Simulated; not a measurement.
Volume per atom (Å³/atom) of sulfides and selenides, and of one thiocyanate (KCSN, potassium thiocyanate), at two levels: LDA (PAW), and PBEsol (plane waves, PAW).

```
solid                     LDA  PBEsol
----------------------  -----  ------
SiSe2 (Ibam, No. 72)    25.95   28.61
GaS (P6₃/mmc, No. 194)  20.63   22.10
KCSN (Pbcm, No. 57)     18.67   20.51
GeSe (Pnma, No. 62)     21.37   22.03
GeS (Pnma, No. 62)      18.96       ?
InSe (R3m, No. 160)     27.78   29.34
chalcopyrite CuGaSe2    20.78       ?
HgS (P3₂21, No. 154)    21.83   23.26
```

Question: Estimate the withheld PBEsol values from the other rows.

Answer: One way: carry over the typical ratio. The ratios PBEsol / LDA of the other rows, in order: 1.0309, 1.0562, 1.0655, 1.0713, 1.0986, 1.1025; median 1.06840. GeS (Pnma, No. 62): 18.96 × 1.06840 = 20.26 Å³/atom; the run gives 19.57 Å³/atom. Chalcopyrite CuGaSe2: 20.78 × 1.06840 = 22.20 Å³/atom; the run gives 21.47 Å³/atom. The ratios spread from 1.0309 to 1.1025, so such an estimate is rough.

Over all 8 rows PBEsol is the larger in 8.

Database compounds that came out metallic weren't drawn.

Run without spin polarisation: SiSe2, KCSN, GeSe, GeS, InSe, chalcopyrite CuGaSe2, HgS, GaS.

Spin–orbit coupling is left out, also for the solids with elements from indium on (InSe, HgS); its size isn't shown.

The program's density-functional and Hartree–Fock values are scalar-relativistic unless marked +SOC, with PAW data made under PBE.
